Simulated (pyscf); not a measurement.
Optimised with ωB97X-D3(BJ)/def2-SVP in PySCF.

Task: For `[CH3][Al]([CH3])[NH2]` + `[CH2]=[CH2]` → `[CH3][Al]([CH3])[CH2][CH2][NH2]`, an addition across a multiple bond or ene-type step (singlet surface; Al–N broken, Al–C, C–N formed), PBE/def2-TZVP gives ΔE‡ = 7.9 kcal/mol and ΔE = -8.3 kcal/mol (zero: the separated reactants). In which direction and how far do r²SCAN/def2-TZVP, M06-2X/def2-TZVP, ωB97M-D3(BJ)/def2-TZVP move these?

Result: r²SCAN: ΔE‡ = 6.7 kcal/mol, ΔE = -9.6 kcal/mol; M06-2X: ΔE‡ = 10.7 kcal/mol, ΔE = -9.6 kcal/mol; ωB97M-D3(BJ): ΔE‡ = 11.4 kcal/mol, ΔE = -9.1 kcal/mol. PBE's barrier lies among them. Its reaction energy lies over all of them, by 0.9 to 1.3 kcal/mol. On the reactant side the descent ends in a complex, 7.6 kcal/mol under the separated species and 16.3 kcal/mol under the saddle at ωB97X-D3(BJ)/def2-TZVP. What is counted as broken (Al–N) persists as a longer contact within the product molecule, which it closes to a ring; opening that ring is a step of its own. At ωB97X-D3(BJ)/def2-TZVP the barrier from the zero used here is 8.8 kcal/mol. H₃C–Al(CH₃)–CH₂–CH₂–NH₂ is closed by a dative Al–N contact. H₃C–Al(CH₃)–CH₂–CH₂–NH₂ lies 12.5 kcal/mol over its isomer H₃C–CH₂–CH₂–Al(CH₃)–NH₂ (electronic energy, ωB97M-D3(BJ)/def2-TZVP). This is the saddle that the search found; another between the same sides may lie lower.
